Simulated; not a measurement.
CH₆N₂O (`NC(N)O`) at its PBE0-D4/def2-TZVP geometry, where that method's forces vanish. Charge 0, multiplicity 1.

```xyz
10

N    -0.0683   -1.2372    0.3572
C    -0.1518    0.0834   -0.1842
N     1.1850    0.5759   -0.3189
O    -0.8051    1.0458    0.6302
H    -0.9793   -1.6675    0.4413
H     0.3697   -1.1968    1.2706
H    -0.7109    0.0047   -1.1342
H     1.1868    1.5141   -0.6936
H     1.7262   -0.0358   -0.9131
H    -1.7523    0.9134    0.5446
```

(1) What forces (eV/Å) does ωB97M-V/def2-TZVPP give on these atoms? (An estimate is asked.)

## Answers

(1) Computed: 
```
N1  -0.018 -0.167  0.126
C2  -0.151 -0.022 -0.288
N3   0.202  0.076 -0.046
O4  -0.147  0.061  0.092
H5   0.033  0.015  0.009
H6  -0.024 -0.003 -0.032
H7   0.063  0.021  0.098
H8   0.009 -0.038  0.005
H9  -0.015  0.035  0.015
H10  0.048  0.021  0.022
```

Wall-clock times of runs on this molecule (10 atoms): PBE0-D4/def2-TZVPP single point, 2.1 s; PBE0-D4/def2-TZVP vibrational analysis, 78 s. They ran on 2 threads of AMD EPYC 9B14. The hosts were shared, and the program was a development build.
